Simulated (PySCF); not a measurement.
# Highest orbital energy against ionisation energy along the noble gases

Calculated with PySCF 2.14, no spin-orbit coupling. Each cell gives −ε(HOMO) / ΔSCF in eV; NIST values include spin-orbit coupling, (s) semi-empirical, (t) theoretical.

```json
{"species": "He (def2-QZVPPD, non-relativistic)", "UHF": "24.978 / 23.451", "LDA": "15.508 / 24.303", "PBE": "15.748 / 24.468", "PBE0": "18.213 / 24.450", "r2SCAN": "16.530 / 24.623", "NIST (lowest levels)": "24.587"}
{"species": "Ne (def2-QZVPPD, non-relativistic)", "UHF": "23.142 / 19.660", "LDA": "13.546 / 22.181", "PBE": "13.340 / 21.650", "PBE0": "15.992 / 21.442", "r2SCAN": "13.978 / 21.478", "NIST (lowest levels)": "21.565"}
{"species": "Ar (def2-QZVPPD, non-relativistic)", "UHF": "16.083 / 14.549", "LDA": "10.404 / 15.990", "PBE": "10.286 / 15.702", "PBE0": "11.980 / 15.712", "r2SCAN": "10.727 / 15.751", "NIST (lowest levels)": "15.760"}
{"species": "Kr (def2-QZVPPD, non-relativistic)", "UHF": "14.265 / 13.064", "LDA": "9.427 / 14.347", "PBE": "9.285 / 14.048", "PBE0": "10.775 / 14.092", "r2SCAN": "9.684 / 14.165", "NIST (lowest levels)": "14.000"}
{"species": "Xe (def2-QZVPPD with the def2 core potential (28 electrons), ECP)", "UHF": "12.415 / 11.443", "LDA": "8.372 / 12.606", "PBE": "8.228 / 12.319", "PBE0": "9.514 / 12.381", "r2SCAN": "8.582 / 12.415", "NIST (lowest levels)": "12.130"}
{"species": "Rn (def2-QZVPPD with the def2 core potential (60 electrons), ECP)", "UHF": "11.631 / 10.744", "LDA": "7.913 / 11.914", "PBE": "7.740 / 11.605", "PBE0": "8.943 / 11.659", "r2SCAN": "8.074 / 11.660", "NIST (lowest levels)": "10.748"}
```

**Question.** How far is −ε(HOMO) from ΔSCF on average for each method, and why?

**Answer.** UHF 1.60 eV; LDA -6.03 eV; PBE -5.86 eV; PBE0 -4.05 eV; r2SCAN -5.42 eV. Hartree-Fock orbital energies lack relaxation and so exceed the ΔSCF value; semilocal functionals have convex E(N) from self-interaction, so their HOMO lies far too high; exact exchange moves hybrids part of the way back.
